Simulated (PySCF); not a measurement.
Isomers of C2H2ClF, one GFN2-xTB conformer each. Single-point energies are computed at PBE0/pcSseg-1 (PySCF, gas phase, no added dispersion term), electronic only.

Question: Rank them by PBE0/pcSseg-1 energy, lowest first (kcal/mol).
A. cis-1-chloro-2-fluoroethylene (`F/C=C\Cl`)
B. trans-1-chloro-2-fluoroethylene, `F/C=C/Cl`
C. 1-chloro-1-fluoroethylene (`C=C(F)Cl`)

Answer: C (0.0), A (1.8), B (2.7).

Neighbours under 2.5 kcal/mol apart (C=C(F)Cl and F/C=C\Cl; F/C=C\Cl and F/C=C/Cl) can change places with a better method, another conformer or zero-point energy. F/C=C\Cl and F/C=C/Cl are stereoisomers, 0.9 kcal/mol apart in the conformers taken. GFN2-xTB itself gives, in the same order: 0.0, 3.3, 1.6. Both levels put the same isomer lowest; measured from each level's own lowest isomer, the values differ by up to 1.5 kcal/mol (F/C=C\Cl: 3.3 against 1.8).

Question: Which frontier levels, dipoles and rotational constants go with these structures?

Answer: 
```json
{"SMILES": "C=C(F)Cl", "HOMO (eV, PBE0/pcSseg-1)": "-7.77", "LUMO (eV)": "-0.07", "dipole (D)": "1.39", "A, B, C (MHz)": "10728, 5075, 3445"}
{"SMILES": "F/C=C\\Cl", "HOMO (eV, PBE0/pcSseg-1)": "-7.53", "LUMO (eV)": "-0.05", "dipole (D)": "2.25", "A, B, C (MHz)": "16761, 3680, 3017"}
{"SMILES": "F/C=C/Cl", "HOMO (eV, PBE0/pcSseg-1)": "-7.49", "LUMO (eV)": "-0.15", "dipole (D)": "0.22", "A, B, C (MHz)": "55190, 2484, 2377"}
```

Question: As an exercise, what shares would exp(−E/RT) give at 500 K from these electronic energies alone (no entropy, no degeneracies)?

Answer: RT = 0.994 kcal/mol: C=C(F)Cl 81.5 %, F/C=C\Cl 13.2 %, F/C=C/Cl 5.2 %.

Timing: 3 timed runs behind this (PBE0/pcSseg-1 NMR shielding; inputs of 6 atoms) took 3.8 to 8 s of wall time each, on one thread (processor not recorded).
